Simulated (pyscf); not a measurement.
Routes from hydrogen peroxide (HO–OH) + ethyl (•H₂C–CH₃)

Candidate steps break at most two bonds and form at most two. Each was searched with GFN2-xTB (tblite) first. Structures and frequencies: ωB97X-D3(BJ)/def2-SVP in PySCF. Energies: ωB97M-D3(BJ)/def2-TZVP, kJ/mol, from the separated reactants, doublet surface.

```
products                          type   ΔE‡      ΔE  ΔG‡ 298 K  ΔG‡ 900 K  ν‡ (cm⁻¹)
----------------  --------------------  ----  ------  ---------  ---------  ---------
•O–OH + H₃C–CH₃   hydrogen abstraction  20.8   -77.2       62.3      159.4      1963i
H₃C–CH₂–OH + OH•     substitution at O  44.5  -187.8       90.0      175.7       916i
```

Row 1: On the reactant side the descent ends in a complex, 17.0 kJ/mol under the separated species and 32.4 kJ/mol under the saddle at ωB97X-D3(BJ)/def2-TZVP. Row 2: On the product side the descent ends in a complex, 30.5 kJ/mol under the separated species and 266.2 kJ/mol under the saddle at ωB97X-D3(BJ)/def2-TZVP. 

Plain bond fissions and candidates not yet searched are not listed, and one of them may be faster. Each barrier is that of the saddle found; lower ones may exist. Left out: orbital degeneracy and the spin-orbit lowering of OH.
